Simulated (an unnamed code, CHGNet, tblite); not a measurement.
**Ladder of methods for the cohesive energy of fluorite CdF2**

Reference value: 3.37 ± 0.03 eV/atom (worked out here from tabulated enthalpies at 298 K, copied from a table, unchecked, brought to a static lattice with a Debye model, atoms in their spin–orbit ground levels; inputs from the CRC Handbook).

```
level (code)                   value (eV/atom)  cell (Å³/atom)
-----------------------------  ---------------  --------------
GFN2-xTB (tblite)                         3.95           15.80
CHGNet 0.3.0                              3.15           13.82
LDA (unnamed code)                               ___           12.39
PBE (unnamed code)                              3.20           13.72
PBEsol (unnamed code)                           3.48           13.00
r²SCAN (unnamed code)                            ___           13.04
B3LYP (VWN-RPA form) (unnamed code)              ___           13.57
HSE06 (unnamed code)                            3.13           13.25
PBE0 (unnamed code)                             3.13           13.22
r²SCAN0 (unnamed code)                           ___           12.83
r²SCANh (unnamed code)                          3.38           12.95
Hartree–Fock (unnamed code)                     2.36           13.51
```

Q: What belongs in the gaps?

A: 
- LDA (unnamed code), value (eV/atom): 4.00
- r²SCAN (unnamed code), value (eV/atom): 3.44
- B3LYP (VWN-RPA form) (unnamed code), value (eV/atom): 3.03
- r²SCAN0 (unnamed code), value (eV/atom): 3.29

Errors against the reference: GFN2-xTB +0.58 eV/atom, CHGNet 0.3.0 -0.22 eV/atom, LDA +0.63 eV/atom, PBE -0.17 eV/atom, PBEsol +0.11 eV/atom, r²SCAN +0.07 eV/atom, B3LYP (VWN-RPA form) -0.34 eV/atom, HSE06 -0.24 eV/atom, PBE0 -0.24 eV/atom, r²SCAN0 -0.08 eV/atom, r²SCANh +0.01 eV/atom, Hartree–Fock -1.01 eV/atom.

Leaving aside GFN2-xTB (doubt noted below), CHGNet 0.3.0 (doubt noted below): Once the reference is moved by up to 0.20 eV/atom (a margin picked here for doubts on the reference and the settings) and values within 0.03 eV/atom count as equal, the nearest can be r²SCANh (+0.01 eV/atom), r²SCAN (+0.07 eV/atom), r²SCAN0 (-0.08 eV/atom), PBEsol (+0.11 eV/atom), PBE (-0.17 eV/atom), HSE06 (-0.24 eV/atom) or PBE0 (-0.24 eV/atom). By the same margin the farthest can be Hartree–Fock (-1.01 eV/atom) or LDA (+0.63 eV/atom).

Free atoms are spin-polarised, in the lowest state found; at levels without +SOC their spin–orbit coupling is left out.  GFN2-xTB: the free atoms are run in the same model without spin. GFN2-xTB: the method was fitted mainly to molecules. GFN2-xTB: the run uses a supercell at the zone centre in place of a k mesh. CHGNet 0.3.0: free atoms can lie outside what these potentials were trained on. CHGNet 0.3.0: the energies of CHGNet 0.3.0 can hold anion corrections fitted to measured formation enthalpies. Each level is taken at its own relaxed cell. Cutoffs and k meshes differ between the levels. The unnamed code's density-functional and Hartree–Fock values are scalar-relativistic unless marked +SOC, with PAW data made under PBE.

Machine-learned potentials (CHGNet 0.3.0) are trained on DFT data: a solid inside that data is no test of them.

Differences are worked out from the printed values.
